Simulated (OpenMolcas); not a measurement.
**One shape, several levels: doublet SiH2Cl**

We compute a comparison of 3 runs (ROHF/STO-3G, UPBE0/STO-3G, ROMP2/STO-3G) of doublet SiH2Cl. 

The calculation is run with OpenMolcas 26.06.

## (1) The structure to begin with

SiH2Cl has 4 atoms, charge 0, and is taken as a doublet. SMILES of the parent species: `[SiH2-]Cl`. The shape is that of a GFN2-xTB optimisation. That shape belongs to the parent species and isn't relaxed for this state.

Bond lengths: Si1–Cl2 2.290 Å, Si1–H3 1.492 Å, Si1–H4 1.493 Å. Angles: Cl2–Si1–H3 95.2°, Cl2–Si1–H4 94.9°, H3–Si1–H4 98.8°.

## (2) A single-point energy at ROHF/STO-3G (run 1)

The input, struct.xyz:

```xyz
4

Si    -0.487890     0.431230     0.253920
Cl     1.672110    -0.122480     0.774530
H     -0.971070    -0.977580     0.165380
H     -0.213160     0.668840    -1.193830
```

The input, step1.inp:

```
&GATEWAY
 BasLib
 $CurrDir
 Coord
 struct.xyz
 Basis
 STO-3G
 Group
 NoSym

&SEWARD

&SCF
 UHF
 Spin
 2
 Scramble
 0.25
 PrOrbitals
 1 1

&RASSCF
 FileOrb
 $Project.UnaOrb
 Spin
 2
 Nactel
 1 0 0
 Inactive
 16
 Ras2
 1
 OutOrbitals
 Canonical
 OrbListing
 Nothing
```

The basis set STO-3G is read from a file made from the Basis Set Exchange's data (not shown).

The run is started by

```bash
$ export MOLCAS_MEM=1860
$ pymolcas step1.inp > step1.log
```

Standard output:

```text
--- Start Module: gateway ---
[...]
--- Stop Module: gateway /rc=_RC_ALL_IS_WELL_ ---
[...]
      Basis functions           20
[...]
--- Start Module: scf ---
[...]
       Convergence after  12 Iterations
[...]
::    Total SCF energy                               -741.3185000470
[...]
      Total spin, S                                     0.5009305725
[...]
--- Stop Module: scf /rc=_RC_ALL_IS_WELL_ ---
--- Start Module: rasscf ---
[...]
      Number of active orbitals                  1
[...]
      Spin quantum number                      0.5
[...]
      Active orbitals                            1
[...]
      Number of CSFs                             1
[...]
      Number of root(s) required                 1
[...]
      Convergence after  7 iterations
[...]
      printout of CI-coefficients larger than  0.05 for root  1
      energy=    -741.318115
      conf/sym  1     Coeff  Weight
             1  u   1.00000 1.00000
      Natural orbitals and occupation numbers for root  1
      sym 1:   1.000000
      ************************************************************************************************************************
      *                                                    Final results                                                     *
[...]
::    RASSCF root number  1 Total energy:   -741.31811452
[...]
      Total electronic charge=   33.000000
      Total            charge=   -0.000000
[...]
      Dipole Moment (debye):
      Origin of the operator (angstrom)=    0.6716    0.1150    0.5103
                   X= -4.4011E+00               Y=  1.7989E+00               Z= -2.4313E-01           Total=  4.7608E+00
      Quadrupole Moment (debye*angstrom):
[...]
--- Stop Module: rasscf /rc=_RC_ALL_IS_WELL_ ---
[...]
```

Wall time 1.9 s (1 thread of Arm Neoverse V2, shared host); peak memory 0.37 GiB.

## (3) The energy at UPBE0/STO-3G (run 2)

struct.xyz is that of step 2.

The input, test.input:

```
&GATEWAY
 BasLib=$CurrDir
 Coord=struct.xyz
 Basis=STO-3G
 Group=NoSym

&SEWARD
 GridInput
 Grid=UltraFine
 End of Grid

&SCF
 UHF
 Spin=2
 KSDFT=PBE0
 Thresholds=1e-10 1e-07 1e-07 1e-05
 PrOrbitals=1 1
```

The basis set STO-3G is read from a file made from the Basis Set Exchange's data (not shown).

The run is started by

```bash
$ export MOLCAS_MEM=1860
$ pymolcas test.input > test.log
```

Standard output:

```text
--- Start Module: gateway ---
[...]
--- Stop Module: gateway /rc=_RC_ALL_IS_WELL_ ---
--- Start Module: seward ---
[...]
      Basis functions           20
--- Stop Module: seward /rc=_RC_ALL_IS_WELL_ ---
--- Start Module: scf ---
[...]
       Convergence after  13 Iterations
[...]
::    Total KS-DFT energy                            -742.2301689316
[...]
      Total spin, S                                     0.5006508503
[...]
      Total electronic charge=   33.000000
      Total            charge=   -0.000000
[...]
      Dipole Moment (debye):
      Origin of the operator (angstrom)=    0.6716    0.1150    0.5103
                   X= -3.5464E+00               Y=  1.3239E+00               Z= -3.4774E-01           Total=  3.8014E+00
      Quadrupole Moment (debye*angstrom):
[...]
--- Stop Module: scf /rc=_RC_ALL_IS_WELL_ ---
[...]
```

It took 4.2 s on 1 thread of Arm Neoverse V2, shared host; peak memory 0.37 GiB.

## (4) A single-point energy at ROMP2/STO-3G (run 3)

struct.xyz is that of step 3.

The input, test.inp:

```
* ClH2Si ROMP2
>>> EXPORT MOLCAS_PRINT=2

&GATEWAY
 BasLib
 $CurrDir
 Coord
 struct.xyz
 Basis
 STO-3G
 Group
 NoSym

&SEWARD

&SCF
 UHF
 Spin
 2
 Thresholds
 1e-10 1e-07 1e-07 1e-05
 PrOrbitals
 1 1

&RASSCF
 FileOrb
 $Project.UnaOrb
 Spin
 2
 Nactel
 1 0 0
 Inactive
 16
 Ras2
 1
 OutOrbitals
 Canonical
 OrbListing
 Nothing

&CASPT2
 IPEA
 0.0
 Frozen
 10
```

The basis set STO-3G is read from a file made from the Basis Set Exchange's data (not shown).

The run is started by

```bash
$ export MOLCAS_MEM=1860
$ pymolcas test.inp > test.log
```

Standard output:

```text
--- Start Module: gateway ---
[...]
--- Stop Module: gateway /rc=_RC_ALL_IS_WELL_ ---
[...]
      Basis functions           20
[...]
       Convergence after  14 Iterations
[...]
::    Total SCF energy                               -741.3185000470
[...]
      Total spin, S                                     0.5009306693
[...]
--- Start Module: rasscf ---
[...]
      Number of active orbitals                  1
[...]
      Spin quantum number                      0.5
[...]
      Active orbitals                            1
[...]
      Number of CSFs                             1
[...]
      Number of root(s) required                 1
[...]
      Convergence after  7 iterations
[...]
      printout of CI-coefficients larger than  0.05 for root  1
      energy=    -741.318115
      conf/sym  1     Coeff  Weight
             1  u   1.00000 1.00000
      Natural orbitals and occupation numbers for root  1
      sym 1:   1.000000
      ************************************************************************************************************************
      *                                                    Final results                                                     *
[...]
::    RASSCF root number  1 Total energy:   -741.31811452
[...]
      Total electronic charge=   33.000000
      Total            charge=   -0.000000
[...]
      Dipole Moment (debye):
      Origin of the operator (angstrom)=    0.6716    0.1150    0.5103
                   X= -4.4011E+00               Y=  1.7989E+00               Z= -2.4313E-01           Total=  4.7608E+00
      Quadrupole Moment (debye*angstrom):
[...]
--- Stop Module: rasscf /rc=_RC_ALL_IS_WELL_ ---
--- Start Module: caspt2 ---
[...]
 ###    WARNING: User changed nr of frozen orbitals.                         ###
 ###############################################################################
[...]
      E2 (Variational):          -0.0387369476
      Total energy:            -741.3568514641
[...]
      Reference weight:           0.97609
[...]
::    CASPT2 Root  1     Total energy:   -741.35685146
[...]
--- Stop Module: caspt2 /rc=_RC_ALL_IS_WELL_ ---
[...]
```

Wall time 2.1 s (1 thread of Arm Neoverse V2, shared host); peak memory 0.37 GiB.

## (5) The series

| run | level | scramble | integration grid | SCF convergence threshold | energy (Eh) | dipole moment (D) | wall time |
| --- | --- | --- | --- | --- | --- | --- | --- |
| 1 | ROHF/STO-3G | 0.25 | – | – | -741.318115 | 4.76 | 1.9 s |
| 2 | UPBE0/STO-3G | – | UltraFine | 1e-10 | -742.230169 | 3.80 | 4.2 s |
| 3 | ROMP2/STO-3G | – | – | 1e-10 | -741.356851 | – | 2.1 s |

## (6) Summary of results

| quantity | value |
| --- | --- |
| run 3: total energy | -741.35685 Eh |

**Reading.** In runs 1, 2, 3 the basis is minimal, so dipoles, gaps and forces are rough. All runs together took 8.2 s, the longest 4.2 s.
